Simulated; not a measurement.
Input file:

```yaml
crystal:
  periodic: [false, false, false]
  atoms:
    - {symbol: C, position_ang: [0.000000, 0.000000, 0.210488]}
    - {symbol: H, position_ang: [0.000000, 0.000000, -1.514512]}
    - {symbol: H, position_ang: [0.000000, 0.000000, 1.304025]}
basis:
  gaussian: {orbitals: "6-31G*", fitting: {mean_field: def2-universal-jkfit}}
total_charge: 1
magnetization: {spin_polarized: false, initial_magnetization: 1}
correlation: {method: fic_mrcisd_q, electrons: outside_noble_gas, active_space: {window: {electrons: 3, orbitals: 4}, states: [{multiplicity: 2, weights: [1, 1, 0.5, 1]}], root: 2}}
```

```sh
$ dft run in.yaml --threads 1 --pin off --events-out ev --progress --plain --max-ram 2393MiB
```

Output:

```
111 factors; integrals over basis functions are off by at most 1.3e-1 eV
mean field evaluation 1: about -1045.7703 eV, gradient 1.0e1 eV
mean field evaluation 2: about -1046.1938 eV, gradient 2.4e0 eV
mean field evaluation 4: about -1046.2346 eV, gradient 8.5e-2 eV
mean field evaluation 8: about -1046.2343 eV, gradient 2.1e-1 eV
mean field -1046.23460874 eV, -38.4484127077 hartree, gradient 1.6e-6 eV, S^2 0.750000; 2 other end points of the search recorded, 0 dependent functions left out
reference -1046.23460874 eV, -38.4484127077 hartree; 4, 3 occupied and 15, 16 virtual orbitals, 111 factors
state -1047.08930732 eV, -38.4798223015 hartree
state -1047.08930732 eV, -38.4798223015 hartree
state -1043.81337825 eV, -38.3594341284 hartree
state -1041.11342798 eV, -38.2602127862 hartree
contracted CI cycle   1: correlation 0.00000000 eV, 0.0000000000 hartree, residual 1.23e1 eV
contracted CI cycle   2: correlation -2.03376646 eV, -0.0747395388 hartree, residual 2.29e0 eV
contracted CI cycle   3: correlation -2.12131687 eV, -0.0779569569 hartree, residual 7.14e-1 eV
contracted CI cycle   4: correlation -2.13041272 eV, -0.0782912235 hartree, residual 2.46e-1 eV
contracted CI cycle   5: correlation -2.13135771 eV, -0.0783259511 hartree, residual 8.48e-2 eV
contracted CI cycle   6: correlation -2.13147282 eV, -0.0783301813 hartree, residual 2.28e-2 eV
...
contracted CI cycle   1: correlation 0.00000000 eV, 0.0000000000 hartree, residual 1.28e1 eV
contracted CI cycle   2: correlation -2.68205153 eV, -0.0985635758 hartree, residual 3.01e0 eV
contracted CI cycle   3: correlation -2.89773563 eV, -0.1064898204 hartree, residual 1.26e0 eV
contracted CI cycle   4: correlation -2.92795823 eV, -0.1076004803 hartree, residual 3.80e-1 eV
contracted CI cycle   5: correlation -2.93029489 eV, -0.1076863511 hartree, residual 1.08e-1 eV
contracted CI cycle   6: correlation -2.93048873 eV, -0.1076934743 hartree, residual 2.63e-2 eV
contracted CI cycle   7: correlation -2.93050134 eV, -0.1076939377 hartree, residual 7.22e-3 eV
contracted CI cycle   8: correlation -2.93050236 eV, -0.1076939753 hartree, residual 2.08e-3 eV
contracted CI cycle   9: correlation -2.93050244 eV, -0.1076939782 hartree, residual 5.36e-4 eV
contracted CI cycle  10: correlation -2.93050244 eV, -0.1076939783 hartree, residual 1.28e-4 eV
state -1041.11342798 eV, -38.2602127862 hartree; corrected -1044.35108773 eV, -38.3791945875 hartree
Total energy: -1046.35606054 eV, -38.4528759791 hartree
```

Ran on 1 thread of Intel Xeon, shared host: 0.57 s wall, 0.14 GiB peak host memory.
